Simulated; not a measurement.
Breaking the H1–H2 bond in H2 (multiplicity 1 held). Energies count from the point at 0.744 Å.


U- levels take the lowest unrestricted solution at each point, which mixes spins at long bonds. Full CI gives the lowest state of the spin. Curves can end on different states.

Codes used: unnamed code (Gaussian orbitals).

Q: Give the energy at R = 2.976 Å at the level U-SCS-MP2/cc-pVDZ.

A: 424 kJ/mol

Q: Predict the energy at R = 2.976 Å from FCI/cc-pVDZ.

A: 430 kJ/mol

Doubts at one or more of the structures used: a spin-contaminated determinant (U-SCS-MP2/cc-pVDZ).

The program is a first-principles code.
